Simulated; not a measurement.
System: bcc Nb. Method: PBE (PAW).

A relaxed, unreconstructed slab of the (210) face has 20 atoms, two equal faces of 24.519 Å² each and an energy of -91038.7704 eV. A bulk cell of 10 atoms with the same orientation and in-plane k mesh has -45522.8501 eV. Energies are extrapolated to zero smearing.

Numerical settings: plane-wave cutoff 500 eV, 16×8×1 k mesh (along the axes of the cell as run), Fermi–Dirac smearing 0.1 eV, scalar-relativistic PAW data made under PBE.

Worked out: γ = (E_slab − N E_bulk per atom)/2A = [-91038.7704 − 20 × (-45522.8501/10)]/(2 × 24.519) = 0.1413 eV/Å². With 16.022 J/m² per eV/Å² this is 2.26 J/m², or 3.46 eV per surface cell and face.

The program is a first-principles code.
